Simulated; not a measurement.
Program: an electronic-structure code.

The input (input.yaml):

```yaml
crystal:
  periodic: [false, false, false]
  atoms:
    - { symbol: Si, position_ang: [0.680455, 0.0, -0.206344] }
    - { symbol: Cl, position_ang: [0.255936, 0.0, 1.832054] }
    - { symbol: H, position_ang: [2.15654, 0.0, -0.380027] }
    - { symbol: H, position_ang: [0.095458, 1.219624, -0.822401] }
    - { symbol: H, position_ang: [0.095458, -1.219624, -0.822401] }
    - { symbol: H, position_ang: [-3.573527, 0.0, 1.701241] }
    - { symbol: H, position_ang: [-2.817021, 0.0, 1.780578] }
basis:
  gaussian: { orbitals: def2-SVP }
hamiltonian:
  xc: b3lyp
neb:
  order_check: false
  images: 7
  f_tol: 0.05
  max_iterations: 8
  final_atoms:
    - { symbol: Si, position_ang: [-0.15244373, 0.0, -0.60295642] }
    - { symbol: Cl, position_ang: [-0.74601412, 0.0, 3.54868845] }
    - { symbol: H, position_ang: [0.99085544, 0.0, 0.34979219] }
    - { symbol: H, position_ang: [-0.10138638, 1.218475, -1.45894988] }
    - { symbol: H, position_ang: [-0.10138638, -1.218475, -1.45894988] }
    - { symbol: H, position_ang: [-1.43727799, 0.0, 0.15827756] }
    - { symbol: H, position_ang: [-1.55904784, 0.0, 2.54679798] }
  initial_path:
    images:
      - { positions_ang: [[0.680455, 0.0, -0.206344], [0.255936, 0.0, 1.832054], [2.15654, 0.0, -0.380027], [0.095458, 1.219624, -0.822401], [0.095458, -1.219624, -0.822401], [-3.573527, 0.0, 1.701241], [-2.817021, 0.0, 1.780578]] }
      - { positions_ang: [[0.52080588, 0.0, -0.14309699], [0.14034656, 0.0, 2.00258668], [1.98250913, 0.0, -0.35983969], [-0.0768344, 1.212568, -0.74329101], [-0.0768344, -1.212568, -0.74329101], [-3.09902356, 0.0, 1.38384251], [-2.4976702, 0.0, 1.68578951]] }
      - { positions_ang: [[0.36115675, 0.0, -0.07984998], [0.02475713, 0.0, 2.17311935], [1.80847825, 0.0, -0.33965237], [-0.2491268, 1.205512, -0.66418102], [-0.2491268, -1.205512, -0.66418102], [-2.62452013, 0.0, 1.06644402], [-2.1783194, 0.0, 1.59100101]] }
      - { positions_ang: [[0.20150763, 0.0, -0.01660297], [-0.09083231, 0.0, 2.34365203], [1.63444738, 0.0, -0.31946506], [-0.4214192, 1.198456, -0.58507102], [-0.4214192, -1.198456, -0.58507102], [-2.15001669, 0.0, 0.74904552], [-1.85896861, 0.0, 1.49621252]] }
      - { positions_ang: [[0.0418585, 0.0, 0.04664405], [-0.20642174, 0.0, 2.51418471], [1.4604165, 0.0, -0.29927774], [-0.5937116, 1.1914, -0.50596103], [-0.5937116, -1.1914, -0.50596103], [-1.67551325, 0.0, 0.43164703], [-1.53961781, 0.0, 1.40142402]] }
      - { positions_ang: [[-0.00671706, 0.0, -0.11575607], [-0.34131984, 0.0, 2.77281064], [1.34302624, 0.0, -0.13701026], [-0.4706303, 1.19816875, -0.74420824], [-0.4706303, -1.19816875, -0.74420824], [-1.61595444, 0.0, 0.36330466], [-1.54447532, 0.0, 1.68776751]] }
      - { positions_ang: [[-0.05529262, 0.0, -0.27815619], [-0.47621793, 0.0, 3.03143658], [1.22563597, 0.0, 0.02525722], [-0.34754899, 1.2049375, -0.98245545], [-0.34754899, -1.2049375, -0.98245545], [-1.55639562, 0.0, 0.29496229], [-1.54933282, 0.0, 1.974111]] }
      - { positions_ang: [[-0.10386818, 0.0, -0.4405563], [-0.61111603, 0.0, 3.29006251], [1.1082457, 0.0, 0.1875247], [-0.22446768, 1.21170625, -1.22070267], [-0.22446768, -1.21170625, -1.22070267], [-1.4968368, 0.0, 0.22661993], [-1.55419033, 0.0, 2.26045449]] }
      - { positions_ang: [[-0.15244373, 0.0, -0.60295642], [-0.74601412, 0.0, 3.54868845], [0.99085544, 0.0, 0.34979219], [-0.10138638, 1.218475, -1.45894988], [-0.10138638, -1.218475, -1.45894988], [-1.43727799, 0.0, 0.15827756], [-1.55904784, 0.0, 2.54679798]] }
  spring: -5.0
```

Launched with:

```bash
$ dft run input.yaml --threads 1 --pin off --max-ram 2048MiB --backend cpu --events-out ev --progress --plain --runs-dir out
```

Q: Does this input run?

A: The program refused the input.

```
Error: invalid value for `neb.spring`: must be finite and > 0; got -5 eV/Å²
```

Cost: the B3LYP/def2-SVP path search behind this (7 atoms in its input) lasted 0.02 s of wall time on one thread of Arm Neoverse V2. The host was shared, so the time is rough. The program was a development build.
